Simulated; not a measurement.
An input meant for AlN2 (charge 0, doublet; atoms displaced at random, 0.15 Å in each coordinate).

```yaml
crystal:
  periodic: [false, false, false]
  atoms:
    - {symbol: Al, position_ang: [-4.027147, -0.375158, -0.193625]}
    - {symbol: N, position_ang: [0.350821, -0.159825, -0.004372]}
    - {symbol: N, position_ang: [3.078699, 0.724058, 0.376260]}
basis:
  gaussian: {orbitals: 6-31G}
magnetization: {spin_polarized: true, initial_magnetization: 1}
hamiltonian: {xc: {name: wB97X-V}}
scf: {omitted_lower_state_checks: [starts]}
output: {forces: true}
```

```sh
$ dft run in.yaml --threads 4 --pin off --events-out ev --progress --plain --max-ram 3916MiB
```

It prints (some lines left out):

```
Functional definition: wB97X-V
402 factors; integrals over basis functions are off by at most 2.7e-4 eV
147 factors; integrals over basis functions are off by at most 4.0e-6 eV
mean field evaluation 1: about -9551.5780 eV, gradient 1.5e1 eV
mean field evaluation 2: about -9374.9927 eV, gradient 8.1e1 eV
mean field evaluation 4: about -9551.1512 eV, gradient 2.3e1 eV
mean field evaluation 8: about -9558.4338 eV, gradient 1.4e1 eV
mean field evaluation 16: about -9561.6498 eV, gradient 5.1e-4 eV
mean field evaluation 32: about -9561.6545 eV, gradient 5.1e-2 eV
mean field evaluation 64: about -9561.6513 eV, gradient 2.2e-10 eV
mean field -9561.65127875 eV, -351.3842033739 hartree, gradient 2.2e-10 eV, S^2 3.706746; 1 other end points of the search recorded, 0 dependent functions left out
reference -9561.65127933 eV, -351.3842033955 hartree; 14, 13 occupied and 17, 18 virtual orbitals, 402 factors
Total energy: -9561.65127933 eV, -351.3842033955 hartree
Atom 0 at    -4.027147    -0.375158    -0.193625 Å, force     0.041459     0.005263     0.002922 eV/Å
Atom 1 at     0.350821    -0.159825    -0.004372 Å, force     0.119121     0.041594     0.017671 eV/Å
Atom 2 at     3.078699     0.724058     0.376260 Å, force    -0.160580    -0.046857    -0.020593 eV/Å
Dipole moment:    -0.011143     0.000330    -0.000174 e Å
Checks for a lower state left out: starts
```

In this input the geometry is stretched to more than twice its size. The run converged. The result belongs to that input, not to the species as meant.

The charge 0 doublet is spin-contaminated (final ⟨S²⟩ up to 3.71, 0.75 for a pure state).

Time and hardware: the run behind this (3 atoms in its input) took 22 s on 4 threads of Arm Neoverse V2. The host was shared, so the time is rough. The program was a development build.
